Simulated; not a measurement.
Bond length: MP2/6-31G* against CCSD(T) for 8 species with C–H bonds (Å; each level at its own relaxed geometries; where no basis is named, def2-TZVP; correlated levels with the program's default frozen cores; DFT functionals carry a dispersion term only where D3 is named; B3LYP without a tag has the VWN-RPA local term).

```tsv
species	quantity	MP2/6-31G*	B3LYP/6-31G*	MP2	CCSD(T)	MP2/6-31G* − CCSD(T)
[CH2F]+, singlet	mean C–H bond	1.091	1.097	1.092	1.096	-0.005
CH3 (charge +1), singlet	mean C–H bond	1.089	1.095	1.089	1.093	-0.004
[C(O)H]+, singlet	mean C–H bond	1.095	1.099	1.094	1.097	-0.002
CH3B, B=C (C2v), singlet	mean C–H bond	1.086	1.089	1.085	1.088	-0.001
[Be(Me)]+, singlet	mean C–H bond	1.095	1.098	1.093	1.096	-0.001
hydrogen cyanide, singlet	mean C–H bond	1.069	1.070	1.067	1.070	-0.001
CH3F, singlet	mean C–H bond	1.092	1.096	1.089	1.092	0.000
acetylene, singlet	mean C–H bond	1.066	1.067	1.064	1.066	0.000
```

Over these rows MP2/6-31G* lies above CCSD(T) in 0 and below it in 6. Mean signed difference -0.002 Å (median -0.001), mean absolute 0.002 Å. Range: -0.005 ([CH2F]+, singlet) to +0.000 (CH3F, singlet); nearest: CH3F, singlet; acetylene, singlet.

CCSD(T) is a level with limits of its own, so these are differences from it and not errors. How the rows were picked: each rests on the lowest structure that CCSD(T) found for a species, here main-group singlets alone whose bonds of this kind lie within 0.06 Å of each other, and only if it has the bonds drawn (isomer and cluster sets apart). 12 such values of this class stand on points that pass the checks (modes over 15 cm⁻¹, clear bonding, no singlet with degenerate open orbitals and, where defined, T1 under 0.022 for singlets or 0.03 for open shells and <S²> within 0.1 of the pure value); d metals and atoms beyond krypton are not taken. For 8 of them MP2/6-31G* reaches like points (same bonds, angles within 12°, torsions within 30°, angle sums at three-coordinate atoms within 8°) that pass too; the other 4 are left out, so the spread may be understated. All of them are shown. Differences are taken before rounding.
